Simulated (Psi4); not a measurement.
# [C3H3]+ (SMILES c1c[cH+]1) at wB97X-D/def2-TZVPPD (density fitting, sweep point 5)

Aim: the vertical singlet–triplet gap of [C3H3]+ at wB97X-D/def2-TZVPPD (density fitting, sweep point 5), from 2 runs. The job is set up through a Python script.

The results are computed with Psi4 1.11.

## Step 1: The system as given

[C3H3]+ has 6 atoms, charge +1, and is taken as a singlet. As SMILES, `c1c[cH+]1`. The shape is that of a GFN2-xTB optimisation.

Bond lengths: C1–C2 1.378 Å, C1–C3 1.378 Å, C2–C3 1.378 Å, C1–H4 1.073 Å, C2–H5 1.073 Å, C3–H6 1.074 Å. Angles: C1–C2–C3 60.0°, C2–C1–C3 60.0°, C1–C3–C2 60.0°, C1–C2–H5 150.2°, C3–C2–H5 149.8°, C2–C1–H4 149.9°, C3–C1–H4 150.0°, C1–C3–H6 149.9°, C2–C3–H6 150.1°.

## Step 2: The energy at wB97X-D/def2-TZVPPD (density fitting, sweep point 5)

run.py

```python
import psi4

psi4.set_memory(1600000000)
psi4.set_num_threads(1)
psi4.core.set_output_file('psi4.out', False)

molecule = psi4.geometry("""
1 1
C     -0.725910    -0.089840    -0.313190
C      0.609880     0.210450    -0.465460
C      0.115570    -0.120790     0.777310
H     -1.705470    -0.208980    -0.735780
H      1.435560     0.494820    -1.089740
H      0.270370    -0.285670     1.826850
symmetry c1
""")

psi4.set_options({
    'reference': 'rks',
    'puream': True,
    'scf_type': 'df',
    'dft_radial_points': 99,
    'dft_spherical_points': 590,
})

e = psi4.energy("wb97x-d/def2-TZVPPD", molecule=molecule)
print('E =', round(e, 9))
for k, v in sorted(psi4.core.scalar_variables().items()):
    print(f'{k:45s} {v:18.10f}')
```

The run is started by

```console
$ python run.py
```

psi4.out:

```text
=> Loading Basis Set <=

    Name: DEF2-TZVPPD
    Role: ORBITAL
    Keyword: BASIS

   => WB97X-D: Empirical Dispersion <=

    Chai and Head-Gordon Dispersion Correction

        s6 =       1.000000

         ---------------------------------------------------------
                                   SCF
                              RKS Reference
                        1 Threads,   1525 MiB Core
         ---------------------------------------------------------

  ==> Geometry <==

    Molecular point group: c1
    Full point group: C1

    Geometry (in Angstrom), charge = 1, multiplicity = 1:

       Center              X                  Y                   Z               Mass
    ------------   -----------------  -----------------  -----------------  -----------------
         C           -0.725780426699    -0.089789039143    -0.312812289079    12.000000000000
         C            0.610009573301     0.210500960857    -0.465082289079    12.000000000000
         C            0.115699573301    -0.120739039143     0.777687710921    12.000000000000
         H           -1.705340426699    -0.208929039143    -0.735402289079     1.007825032230
         H            1.435689573301     0.494870960857    -1.089362289079     1.007825032230
         H            0.270499573301    -0.285619039143     1.827227710921     1.007825032230

  Running in c1 symmetry.

  Rotational constants: A =      1.01136  B =      1.01122  C =      0.50565 [cm^-1]
  Rotational constants: A =  30319.73879  B =  30315.68179  C =  15158.85906 [MHz]
  Nuclear repulsion =   58.886584929216035

  Charge       = 1
  Multiplicity = 1
  Electrons    = 20
  Nalpha       = 10
  Nbeta        = 10

  ==> Algorithm <==

  SCF Algorithm Type is DF.
  DIIS enabled.
  MOM disabled.
  Fractional occupation disabled.
  Guess Type is SAD.
  Energy threshold   = 1.00e-06
  Density threshold  = 1.00e-06
  Integral threshold = 1.00e-12

  ==> Primary Basis <==

  Basis Set: DEF2-TZVPPD
    Blend: DEF2-TZVPPD
    Number of shells: 60
    Number of basis functions: 162
    Number of Cartesian functions: 183
    Spherical Harmonics?: true
    Max angular momentum: 3

  ==> DFT Potential <==

   => LibXC <=

    Version 7.1.2

   => Composite Functional: WB97X-D <=

    wB97X-D Hyb-GGA Exchange-Correlation Functional

    Deriv               =              1
    GGA                 =           TRUE
    Meta                =          FALSE

    Exchange Hybrid     =           TRUE
    MP2 Hybrid          =          FALSE

   => Exchange-Correlation Functionals <=

    1.0000   wB97X-D range-separated functional

   => Exact (HF) Exchange <=

    0.7780            HF,LR [omega = 0.2000]
    0.2220               HF

   => LibXC Density Thresholds  <==

    XC_HYB_GGA_XC_WB97X_D:  1.00E-14

   => Molecular Quadrature <=

    Radial Scheme          =       TREUTLER
    Pruning Scheme         =           NONE
    Nuclear Scheme         =       TREUTLER

    Blocking Scheme        =         OCTREE
    BS radius alpha        =              1
    Pruning alpha          =              1
    Radial Points          =             99
    Spherical Points       =            590
    Total Points           =         338296
    Total Blocks           =           2504
    Max Points             =            256
    Max Functions          =            161
    Weights Tolerance      =       1.00E-15

   => Loading Basis Set <=

    Name: (DEF2-TZVPPD AUX)
    Role: JKFIT
    Keyword: DF_BASIS_SCF

  ==> Integral Setup <==

  DFHelper Memory: AOs need 0.170 GiB; user supplied 0.170 GiB.
  SCF_SUBTYPE=INCORE selected. In-core MEM_DF algorithm will be used.
  Using in-core AOs.

  ==> MemDFJK: Density-Fitted J/K Matrices <==

    J tasked:                   Yes
    K tasked:                   Yes
    wK tasked:                  Yes
    Omega:                2.000E-01
    Memory [MiB]:               173
    Algorithm:                 Core
    Schwarz Cutoff:           1E-12
    Mask sparsity (%):       0.0229
    Fitting Condition:        1E-10

   => Auxiliary Basis Set <=

  Basis Set: (DEF2-TZVPPD AUX)
    Blend: DEF2-UNIVERSAL-JKFIT
    Number of shells: 93
    Number of basis functions: 279
    Number of Cartesian functions: 327
    Spherical Harmonics?: true
    Max angular momentum: 4

  Cached 50.0% of DFT collocation blocks in 0.698 [GiB].

  Minimum eigenvalue in the overlap matrix is 6.2156307651E-06.
  Reciprocal condition number of the overlap matrix is 5.8314849374E-07.
    Using symmetric orthogonalization.

  ==> Pre-Iterations <==

  SCF Guess: Superposition of Atomic Densities via on-the-fly atomic UHF (no occupation information).

   -------------------------
    Irrep   Nso     Nmo
   -------------------------
     A        162     162
   -------------------------
    Total     162     162
   -------------------------

  ==> Iterations <==

                           Total Energy        Delta E     RMS |[F,P]|

   @DF-RKS iter SAD:  -115.46053096564454   -1.15461e+02   0.00000e+00
   @DF-RKS iter   1:  -115.68479463953780   -2.24264e-01   2.00772e-03 ADIIS/DIIS
   @DF-RKS iter   2:  -115.71930943686101   -3.45148e-02   9.88990e-04 ADIIS/DIIS
   @DF-RKS iter   3:  -115.73125532329999   -1.19459e-02   1.11335e-04 ADIIS/DIIS
   @DF-RKS iter   4:  -115.73143865082626   -1.83328e-04   6.58119e-06 DIIS
   @DF-RKS iter   5:  -115.73143958169689   -9.30871e-07   9.04350e-07 DIIS
  Energy and wave function converged.

  ==> Post-Iterations <==

   Electrons on quadrature grid:
      Ntotal   =   19.9999999227 ; deviation = -7.725e-08

    Orbital Energies [Eh]
    ---------------------

    Doubly Occupied:

       1A    -10.626595     2A    -10.625573     3A    -10.625546
       4A     -1.310163     5A     -0.952868     6A     -0.952784
       7A     -0.890228     8A     -0.740067     9A     -0.720451
      10A     -0.720135

    Virtual:

      11A     -0.218490    12A     -0.218422    13A     -0.085905
      14A     -0.076870    15A     -0.076809    16A     -0.051578
      17A     -0.021229    18A      0.002935    19A      0.003052
      20A      0.016149    21A      0.039521    22A      0.039661
      23A      0.068068    24A      0.071673    25A      0.071699
      26A      0.131060    27A      0.131175    28A      0.133651
      29A      0.137392    30A      0.141306    31A      0.144393
      32A      0.144422    33A      0.190094    34A      0.199106
      35A      0.199133    36A      0.224354    37A      0.224550
      38A      0.248185    39A      0.248383    40A      0.276386
      41A      0.289570    42A      0.302751    43A      0.302980
      44A      0.365589    45A      0.366085    46A      0.384173
      47A      0.388389    48A      0.432834    49A      0.432969
      50A      0.447718    51A      0.447848    52A      0.448300
      53A      0.516293    54A      0.537180    55A      0.537301
      56A      0.551816    57A      0.570241    58A      0.580025
      59A      0.580193    60A      0.623055    61A      0.623520
      62A      0.642601    63A      0.642674    64A      0.662674
      65A      0.806133    66A      0.806441    67A      0.869217
      68A      0.869219    69A      1.023244    70A      1.040191
      71A      1.064906    72A      1.078611    73A      1.079152
      74A      1.141718    75A      1.259119    76A      1.259263
      77A      1.281068    78A      1.331141    79A      1.331603
      80A      1.404309    81A      1.404798    82A      1.405146
      83A      1.466052    84A      1.594452    85A      1.595761
      86A      1.628265    87A      1.640098    88A      1.640518
      89A      1.669128    90A      1.669604    91A      1.934116
      92A      1.934273    93A      1.965848    94A      2.211805
      95A      2.348630    96A      2.357128    97A      2.357771
      98A      2.384060    99A      2.437656   100A      2.450621
     101A      2.451014   102A      2.477187   103A      2.477664
     104A      2.654802   105A      2.655062   106A      2.714132
     107A      2.771626   108A      2.771791   109A      2.901510
     110A      2.901966   111A      2.944445   112A      2.950085
     113A      2.985923   114A      3.039338   115A      3.056500
     116A      3.057281   117A      3.101024   118A      3.144042
     119A      3.144718   120A      3.166036   121A      3.183769
     122A      3.185576   123A      3.250783   124A      3.251883
     125A      3.370886   126A      3.456926   127A      3.457600
     128A      3.469403   129A      3.470548   130A      3.575305
     131A      3.636936   132A      3.637344   133A      3.775191
     134A      3.775247   135A      3.847660   136A      3.924209
     137A      3.970214   138A      3.994874   139A      3.995187
     140A      4.180449   141A      4.181337   142A      4.329680
     143A      4.329995   144A      4.372225   145A      4.372662
     146A      4.407360   147A      4.805570   148A      4.914548
     149A      4.959640   150A      5.170802   151A      5.171707
     152A      5.214492   153A      5.214706   154A      5.391460
     155A      5.481260   156A      5.483857   157A      5.671412
     158A      5.844953   159A      5.846586   160A     23.203708
     161A     23.288071   162A     23.289215

    Final Occupation by Irrep:
              A
    DOCC [    10 ]
    NA   [    10 ]
    NB   [    10 ]

  @DF-RKS Final Energy:  -115.73143958169689

   => Energetics <=

    Nuclear Repulsion Energy =             58.8865849292160348
    One-Electron Energy =                -264.9582864102500253
    Two-Electron Energy =                 102.0329375664131533
    DFT Exchange-Correlation Energy =     -11.6918971099794167
    Empirical Dispersion Energy =          -0.0007785570966367
    VV10 Nonlocal Energy =                  0.0000000000000000
    Total Energy =                       -115.7314395816968897

Computation Completed

Properties will be evaluated at   0.000000,   0.000000,   0.000000 [a0]

Properties computed using the SCF density matrix

 Multipole Moments:

 ------------------------------------------------------------------------------------
     Multipole            Electronic (a.u.)      Nuclear  (a.u.)        Total (a.u.)
 ------------------------------------------------------------------------------------

 L = 1.  Multiply by 2.5417464519 to convert [e a0] to [Debye]
 Dipole X            :         -0.0004792            0.0007956            0.0003165
 Dipole Y            :         -0.0002199            0.0003027            0.0000828
 Dipole Z            :         -0.0014087            0.0023091            0.0009004
 Magnitude           :                                                    0.0009580

 ------------------------------------------------------------------------------------

	total time  =         13 seconds =       0.22 minutes
```

On the terminal:

```text
E = -115.731439582
CURRENT ENERGY                                   -115.7314395817
CURRENT REFERENCE ENERGY                         -115.7314395817
DD SOLVATION ENERGY                                 0.0000000000
DFT FUNCTIONAL TOTAL ENERGY                      -115.7306610246
DFT TOTAL ENERGY                                 -115.7314395817
DFT VV10 ENERGY                                     0.0000000000
DFT XC ENERGY                                     -11.6918971100
DISPERSION CORRECTION ENERGY                       -0.0007785571
GRID ELECTRONS ALPHA                                9.9999999614
GRID ELECTRONS BETA                                 9.9999999614
GRID ELECTRONS TOTAL                               19.9999999227
NUCLEAR REPULSION ENERGY                           58.8865849292
ONE-ELECTRON ENERGY                              -264.9582864103
PCM POLARIZATION ENERGY                             0.0000000000
PE ENERGY                                           0.0000000000
SCF ITERATION ENERGY                             -115.7314395817
SCF ITERATIONS                                      5.0000000000
SCF TOTAL ENERGY                                 -115.7314395817
TWO-ELECTRON ENERGY                               102.0329375664
WB97X-D DISPERSION CORRECTION ENERGY               -0.0007785571
XC GRID RADIAL POINTS                              99.0000000000
XC GRID SPHERICAL POINTS                          590.0000000000
XC GRID TOTAL POINTS                           338296.0000000000
```

Run time: 14 s. Hardware: 1 thread of AMD EPYC 9R45 (Zen 5), shared host; peak memory 1.1 GiB.

[end of part 1 of 2]
